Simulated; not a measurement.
We consider rock-salt CaTe, described by r²SCAN50 (PAW).

Settings: plane-wave cutoff 520 eV, 8×8×8 k mesh, Fermi–Dirac smearing 0.01 eV, scalar-relativistic PAW data made under PBE.

Response to compression and expansion:

```csv
V (Å³/atom),P (GPa),direct gap at Γ (eV),smallest gap on the k mesh (eV)
30.690,2.35,6.462,4.361
31.298,1.39,6.423,4.430
32.305,-0.02,6.222,4.536
33.112,-1.00,6.070,4.612
33.920,-1.87,5.926,4.682
```

The fundamental gap (4.53 eV at the equilibrium volume, on the SCF mesh) lies elsewhere than Γ–Γ.

Spin–orbit coupling is not included; with these elements it can move the gap by several tenths of an eV or more.
